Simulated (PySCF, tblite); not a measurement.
# C₃H₃BrF₃N, a complex of two parts: NMR shifts, interaction energy, spin-spin couplings and core binding energies

Aim: the NMR shifts, interaction energy, spin-spin couplings and core binding energies of `FC(F)(F)Br` with `CC#N`.

Programs: tblite 0.8.0 and PySCF 2.14.0. All values are calculated, for the isolated system unless a continuum is named. Atoms count from 0, parts from 1.

## Step 1: The system as given

11 atoms, charge 0, multiplicity 1; geometry: rigid parts in contact. Parts: 1 = atoms 0–4, `FC(F)(F)Br`, charge 0; 2 = atoms 5–10, `CC#N`, charge 0.

## Step 2: Search for minima with GFN2-xTB

Job settings and geometry (Å):

```
{"job": {"kind": "dock", "xc": "GFN2-xTB", "basis": "xTB"}, "charge": 0, "multiplicity": 1, "parts": [{"atoms": "0-4", "charge": 0, "multiplicity": 1}, {"atoms": "5-10", "charge": 0, "multiplicity": 1}]}
F     -0.575459    -0.614971     1.071717
C     -0.116269    -0.003335    -0.002577
F     -0.527357    -0.655016    -1.072756
F     -0.603094     1.221816    -0.036227
Br     1.822179     0.051507     0.039842
C     -2.681848     2.084705    -1.997093
C     -3.024955     1.013594    -1.103163
N     -3.297905     0.161929    -0.391931
H     -3.581422     2.447398    -2.492836
H     -2.226548     2.897795    -1.433070
H     -1.976825     1.723258    -2.744651
```

Method: GFN2-xTB search for minima from random contacts, gas phase.

Started as:

```sh
$ OMP_NUM_THREADS=1 python cluster_run.py task.json out
```

The driver reads the jobs from task.json and runs them one after another.

The log of the run:

```text
step      E/eV     max force
  0    -791.90204    0.408
  1    -791.90555    0.247
  2    -791.90630    0.770
  3    -791.90961    0.255
  4    -791.91088    0.143
  5    -791.91278    0.138
  6    -791.91436    0.197
  7    -791.91678    0.197
  8    -791.91955    0.231
  9    -791.92267    0.214
 10    -791.92568    0.203
 11    -791.92861    0.213
 12    -791.93116    0.167
 13    -791.93321    0.183
 14    -791.93498    0.148
 15    -791.93630    0.118
 16    -791.93696    0.067
 17    -791.93724    0.043
 18    -791.93741    0.040
 19    -791.93760    0.050
 20    -791.93785    0.048
 21    -791.93808    0.029
 22    -791.93824    0.027
 23    -791.93833    0.023
 24    -791.93838    0.019
 25    -791.93842    0.016
 26    -791.93846    0.019
 27    -791.93850    0.022
 28    -791.93855    0.021
 29    -791.93863    0.021
 30    -791.93877    0.027
 31    -791.93902    0.041
 32    -791.93947    0.067
 33    -791.94022    0.093
 34    -791.94114    0.107
 35    -791.94219    0.139
 36    -791.94403    0.184
 37    -791.94517    0.121
 38    -791.94567    0.150
 39    -791.94564    0.098
 40    -791.94604    0.036
 41    -791.94617    0.052
 42    -791.94636    0.037
 43    -791.94645    0.021
 44    -791.94650    0.023
 45    -791.94651    0.014

distinct minima (kcal/mol above the one taken): 0.00 -1.04 -1.26 0.42 0.75
by PBE0-D3(BJ)/def2-SVP single points: 0.00 0.97 1.95 2.12 -
binding energy -2.260 kcal/mol
```

The steps of the relaxation: (not every step is listed)

| step | energy from step 0 (eV) | largest force (eV/Å) |
| --- | --- | --- |
| 0 | 0.0000 | 0.4086 |
| 1 | -0.0035 | 0.2472 |
| 2 | -0.0043 | 0.7701 |
| 3 | -0.0076 | 0.2555 |
| 4 | -0.0088 | 0.1429 |
| 5 | -0.0107 | 0.1386 |
| 6 | -0.0123 | 0.1963 |
| 7 | -0.0147 | 0.1970 |
| 8 | -0.0175 | 0.2304 |
| 11 | -0.0266 | 0.2127 |
| 14 | -0.0329 | 0.1479 |
| 17 | -0.0352 | 0.0421 |
| 20 | -0.0358 | 0.0480 |
| 23 | -0.0363 | 0.0230 |
| 26 | -0.0364 | 0.0192 |
| 29 | -0.0366 | 0.0216 |
| 32 | -0.0374 | 0.0668 |
| 35 | -0.0401 | 0.1391 |
| 38 | -0.0436 | 0.1500 |
| 40 | -0.0440 | 0.0362 |
| 41 | -0.0441 | 0.0525 |
| 42 | -0.0443 | 0.0372 |
| 43 | -0.0444 | 0.0210 |
| 44 | -0.0445 | 0.0227 |
| 45 | -0.0445 | 0.0144 |

Distances of close pairs at the start and the end, largest changes first:

| bond | before (Å) | after (Å) | change (Å) |
| --- | --- | --- | --- |
| F0–C1 | 1.319 | 1.310 | -0.008 |
| C1–Br4 | 1.940 | 1.942 | +0.003 |
| C1–F3 | 1.319 | 1.321 | +0.002 |
| C5–C6 | 1.437 | 1.435 | -0.001 |
| C1–F2 | 1.319 | 1.319 | +0.001 |
| C5–H9 | 1.089 | 1.090 | +0.000 |
| C5–H10 | 1.089 | 1.090 | +0.000 |
| C5–H8 | 1.089 | 1.089 | -0.000 |

Contacts between the parts in the structure taken on (a selection, picked against the atoms' radii; other short pairs can be missing):

| atoms | distance (Å) | kind (by distance and angle) | angle (°) |
| --- | --- | --- | --- |
| F3···C6 | 3.07 | inside the van der Waals sum | – |

Minima and a leading contact of each: 0.00 kcal/mol, F3···C6 3.07 Å (inside the van der Waals sum); -1.04 kcal/mol, F3···N7 2.88 Å (inside the van der Waals sum); -1.26 kcal/mol, Br4···N7 3.08 Å (inside the van der Waals sum); 0.42 kcal/mol, Br4···H9 2.87 Å (inside the van der Waals sum); 0.75 kcal/mol, F2···C6 3.16 Å (at van der Waals distance).

## Step 3: Geometry optimisation at PBE0-D3(BJ)/def2-SVPD

Job settings and geometry (Å):

```
{"job": {"xc": "PBE0", "basis": "def2-SVPD", "d3": "d3bj", "grid": 2, "kind": "geom", "shake": 0.01}, "charge": 0, "multiplicity": 1, "parts": [{"atoms": "0-4", "charge": 0, "multiplicity": 1}, {"atoms": "5-10", "charge": 0, "multiplicity": 1}]}
F     -0.636363    -0.743785     0.965024
C      0.017889    -0.046289     0.066176
F     -0.309051    -0.461416    -1.152147
F     -0.240585     1.244452     0.158038
Br     1.924008    -0.291365     0.360197
C     -2.858822     2.123491    -2.094939
C     -3.044707     1.073832    -1.126616
N     -3.184029     0.253005    -0.358029
H     -3.820884     2.455348    -2.456187
H     -2.347392     2.953527    -1.607323
H     -2.256881     1.739379    -2.906640
```

The log of the run:

```text
step   0  E = -3043.12534573  max force = 0.043747
step   1  E = -3043.12868595  max force = 0.005004
step   2  E = -3043.12878062  max force = 0.002133
step   3  E = -3043.12882275  max force = 0.000642
step   4  E = -3043.12883582  max force = 0.000242
optimisation converged
```

Run time: 68 s. Hardware: 1 thread of AMD EPYC 9R45, shared host; peak memory 1.1 GiB.

Step by step:

| step | energy from step 0 (eV) | largest force component (eV/Å) |
| --- | --- | --- |
| 0 | 0.0000 | 2.2496 |
| 1 | -0.0909 | 0.2573 |
| 2 | -0.0935 | 0.1097 |
| 3 | -0.0946 | 0.0330 |
| 4 | -0.0950 | 0.0124 |

Close pairs (by a distance rule), those that changed most:

| bond | before (Å) | after (Å) | change (Å) |
| --- | --- | --- | --- |
| C6–N7 | 1.133 | 1.156 | +0.023 |
| C5–H8 | 1.080 | 1.098 | +0.018 |
| C5–H10 | 1.081 | 1.098 | +0.017 |
| C5–C6 | 1.440 | 1.453 | +0.012 |
| C1–Br4 | 1.944 | 1.934 | -0.010 |
| C5–H9 | 1.090 | 1.098 | +0.008 |
| C1–F2 | 1.328 | 1.322 | -0.006 |
| C1–F3 | 1.320 | 1.324 | +0.005 |

The end geometry stands in the next job.

| at the end point | value |
| --- | --- |
| point group (found at 0.08 Å tolerance) | C1 |
| rotational constants (GHz, main isotopes) | 3.401, 0.551, 0.519 |
| dipole moment (D) | 3.85 |

Contacts at the end point (a selection, picked against the atoms' radii; other short pairs can be missing):

| atoms | distance (Å) | kind (by distance and angle) | angle (°) |
| --- | --- | --- | --- |
| F3···C6 | 3.31 | at van der Waals distance | – |

Against the parts relaxed at this level the binding energy is -2.11 kcal/mol, without counterpoise.

## Step 4: Nuclear shieldings: PBE0/pcSseg-1

Job settings and geometry (Å):

```
{"job": {"kind": "nmr", "xc": "PBE0", "basis": "pcSseg-1"}, "charge": 0, "multiplicity": 1, "parts": [{"atoms": "0-4", "charge": 0, "multiplicity": 1}, {"atoms": "5-10", "charge": 0, "multiplicity": 1}]}
F     -0.510568    -0.710778     1.002429
C      0.143334    -0.045818     0.076874
F     -0.217842    -0.483332    -1.116754
F     -0.161000     1.239784     0.167875
Br     2.048460    -0.281247     0.312971
C     -2.939780     2.115845    -2.093425
C     -3.208510     1.066848    -1.125280
N     -3.411804     0.231282    -0.352634
H     -3.881816     2.494903    -2.511799
H     -2.405922     2.945167    -1.610505
H     -2.320127     1.723856    -2.910947
```

Level: GIAO PBE0/pcSseg-1 NMR shielding, non-relativistic, gas phase.

The log of the run:

```text
coarse grid: 51312 points
cycle   1  E = -3043.2473209578  dE = -8.910e-02  |g| = 1.193e+00  |ddm| = 2.978e+00
cycle   2  E = -3042.9146170445  dE =  3.327e-01  |g| = 1.744e+00  |ddm| = 1.502e+00
cycle   3  E = -3043.4230852885  dE = -5.085e-01  |g| = 3.440e-01  |ddm| = 1.089e+00
cycle   4  E = -3043.4370273754  dE = -1.394e-02  |g| = 2.080e-01  |ddm| = 2.914e-01
cycle   5  E = -3043.4458598400  dE = -8.832e-03  |g| = 3.513e-02  |ddm| = 1.364e-01
cycle   6  E = -3043.4460273334  dE = -1.675e-04  |g| = 4.756e-03  |ddm| = 2.248e-02
cycle   7  E = -3043.4460301871  dE = -2.854e-06  |g| = 1.974e-03  |ddm| = 5.633e-03
final grid: 108624 points
cycle   8  E = -3043.4460251219  dE =  4.998e-07  |g| = 2.547e-03  |ddm| = 3.650e-03
cycle   9  E = -3043.4460239227  dE =  1.199e-06  |g| = 3.582e-03  |ddm| = 4.795e-03
cycle  10  E = -3043.4460263393  dE = -2.417e-06  |g| = 5.406e-04  |ddm| = 2.779e-03
cycle  11  E = -3043.4460263970  dE = -5.768e-08  |g| = 9.438e-05  |ddm| = 3.448e-04
cycle  12  E = -3043.4460263986  dE = -1.636e-09  |g| = 1.631e-05  |ddm| = 5.987e-05
cycle  13  E = -3043.4460263986  dE = -2.774e-11  |g| = 1.786e-06  |ddm| = 7.932e-06
converged SCF energy = -3043.4460263986

GIAO shielding tensors (ppm)
atom      isotropic    diamagn.    paramagn.     s11        s22        s33       span
  0 F      193.345     474.485    -281.140    140.553    141.618    297.864    157.311
  1 C       43.759     238.747    -194.988     36.042     37.284     57.950     21.908
  2 F      194.754     476.691    -281.937    135.379    144.210    304.673    169.294
  3 F      196.119     477.106    -280.987    135.932    145.183    307.241    171.309
  4 Br    1723.209    3122.160   -1398.951   1088.155   1092.996   2988.476   1900.321
  5 C      182.891     250.205     -67.314    174.823    176.582    197.268     22.445
  6 C       63.126     264.222    -201.096    -52.449    -47.957    289.785    342.234
  7 N      -39.076     340.269    -379.346   -214.834   -210.402    308.007    522.841
  8 H       29.547      21.521       8.026     24.675     27.058     36.908     12.233
  9 H       29.530      30.445      -0.915     25.095     28.230     35.265     10.169
 10 H       29.532      30.639      -1.107     25.095     28.230     35.270     10.175

== part 1 alone, relaxed ==
coarse grid: 28416 points
cycle   1  E = -2910.7069299791  dE = -3.238e-01  |g| = 1.131e+00  |ddm| = 2.044e+00
cycle   2  E = -2910.5055869166  dE =  2.013e-01  |g| = 1.514e+00  |ddm| = 1.143e+00
cycle   3  E = -2910.8627221854  dE = -3.571e-01  |g| = 1.815e-01  |ddm| = 7.760e-01
cycle   4  E = -2910.8667358003  dE = -4.014e-03  |g| = 4.961e-02  |ddm| = 1.126e-01
cycle   5  E = -2910.8669514949  dE = -2.157e-04  |g| = 9.103e-03  |ddm| = 3.808e-02
cycle   6  E = -2910.8669645419  dE = -1.305e-05  |g| = 2.395e-03  |ddm| = 9.828e-03
cycle   7  E = -2910.8669657478  dE = -1.206e-06  |g| = 3.650e-04  |ddm| = 2.085e-03
final grid: 59096 points
cycle   8  E = -2910.8669551978  dE = -1.136e-08  |g| = 3.609e-04  |ddm| = 6.971e-04
cycle   9  E = -2910.8669551873  dE =  1.050e-08  |g| = 4.091e-04  |ddm| = 6.133e-04
cycle  10  E = -2910.8669552253  dE = -3.796e-08  |g| = 7.584e-05  |ddm| = 3.408e-04
cycle  11  E = -2910.8669552261  dE = -8.486e-10  |g| = 5.249e-06  |ddm| = 4.755e-05
converged SCF energy = -2910.8669552261

GIAO shielding tensors (ppm)
atom      isotropic    diamagn.    paramagn.     s11        s22        s33       span
  0 F      196.637     471.261    -274.624    139.884    143.384    306.642    166.757
  1 C       43.257     234.525    -191.268     36.140     36.202     57.429     21.289
  2 F      196.575     471.266    -274.691    139.838    143.305    306.580    166.742
  3 F      196.607     471.264    -274.657    139.863    143.348    306.609    166.746
  4 Br    1729.127    3120.959   -1391.832   1101.383   1102.061   2983.935   1882.552

== part 2 alone, relaxed ==
coarse grid: 5096 points
cycle   1  E = -132.5194476747  dE =  2.259e-01  |g| = 3.986e-01  |ddm| = 2.125e+00
cycle   2  E = -132.3793912221  dE =  1.401e-01  |g| = 8.973e-01  |ddm| = 1.004e+00
cycle   3  E = -132.5595871622  dE = -1.802e-01  |g| = 6.752e-02  |ddm| = 6.507e-01
cycle   4  E = -132.5606185111  dE = -1.031e-03  |g| = 2.381e-02  |ddm| = 6.444e-02
cycle   5  E = -132.5607510544  dE = -1.325e-04  |g| = 3.795e-03  |ddm| = 1.868e-02
cycle   6  E = -132.5607544186  dE = -3.364e-06  |g| = 7.900e-04  |ddm| = 3.234e-03
final grid: 49528 points
cycle   7  E = -132.5772136543  dE = -9.866e-06  |g| = 4.426e-03  |ddm| = 1.306e-02
cycle   8  E = -132.5772138583  dE = -2.040e-07  |g| = 4.390e-03  |ddm| = 6.158e-03
cycle   9  E = -132.5772184900  dE = -4.632e-06  |g| = 5.851e-04  |ddm| = 2.838e-03
cycle  10  E = -132.5772185571  dE = -6.712e-08  |g| = 2.020e-04  |ddm| = 4.875e-04
cycle  11  E = -132.5772185654  dE = -8.325e-09  |g| = 3.911e-05  |ddm| = 1.307e-04
cycle  12  E = -132.5772185658  dE = -3.675e-10  |g| = 2.992e-06  |ddm| = 2.811e-05
converged SCF energy = -132.5772185658

GIAO shielding tensors (ppm)
atom      isotropic    diamagn.    paramagn.     s11        s22        s33       span
  0 C      183.113     249.531     -66.418    175.927    175.928    197.486     21.559
  1 C       64.345     260.540    -196.195    -49.248    -49.247    291.529    340.777
  2 N      -39.442     339.071    -378.513   -214.499   -214.497    310.671    525.170
  3 H       29.503      28.071       1.432     25.043     27.442     36.022     10.979
  4 H       29.502      28.064       1.439     25.043     27.442     36.022     10.979
  5 H       29.503      28.057       1.446     25.043     27.442     36.023     10.979
```

It took 18 s on 1 thread of AMD EPYC 9R45, shared host; peak memory 0.97 GiB.

No reference compound was run at this level, so shieldings alone are listed.

| atoms | environment | σ (ppm) |
| --- | --- | --- |
| C1 | carbon bonded to Br, 3 F | 43.8 |
| C6 | carbon bonded to C, N | 63.1 |
| C5 | carbon bonded to C, 3 H | 182.9 |
| H9 | hydrogen on a carbon bonded to C | 29.53 |
| H10 | hydrogen on a carbon bonded to C | 29.53 |
| H8 | hydrogen on a carbon bonded to C | 29.55 |
| F0 | fluorine bonded to C | 193.3 |
| F2 | fluorine bonded to C | 194.8 |
| F3 | fluorine bonded to C | 196.1 |
| Br4 | bromine bonded to C | 1723 |
| N7 | nitrogen bonded to C | -39.1 |

Charges from the same density, by scheme (e):

| atoms | Mulliken | IAO | Hirshfeld | ESP fit |
| --- | --- | --- | --- | --- |
| F0 | -0.21 | -0.24 | -0.06 | 0.02 |
| C1 | 0.79 | 0.75 | 0.26 | -0.04 |
| F2 | -0.23 | -0.25 | -0.07 | -0.01 |
| F3 | -0.24 | -0.25 | -0.08 | -0.02 |
| Br4 | -0.10 | 0.00 | -0.04 | 0.04 |
| C5 | -0.25 | -0.45 | -0.08 | -0.56 |
| C6 | 0.00 | 0.14 | 0.08 | 0.47 |
| N7 | -0.27 | -0.25 | -0.23 | -0.48 |

Mayer bond orders: F0–C1 1.06, C1–F2 1.03, C1–F3 1.02, C1–Br4 1.01, C5–C6 1.03, C6–N7 3.03.

Against the parts alone, each relaxed by itself:

| atom | σ alone (ppm) | σ in the cluster | shift on binding (ppm) |
| --- | --- | --- | --- |
| Br4 | 1729.13 | 1723.21 | +5.92 |
| F0 | 196.64 | 193.34 | +3.29 |
| F2 | 196.57 | 194.75 | +1.82 |
| C6 | 64.34 | 63.13 | +1.22 |
| C1 | 43.26 | 43.76 | -0.50 |
| H8 | 29.50 | 29.55 | -0.04 |
| H10 | 29.50 | 29.53 | -0.03 |
| H9 | 29.50 | 29.53 | -0.03 |

[end of part 1 of 3]
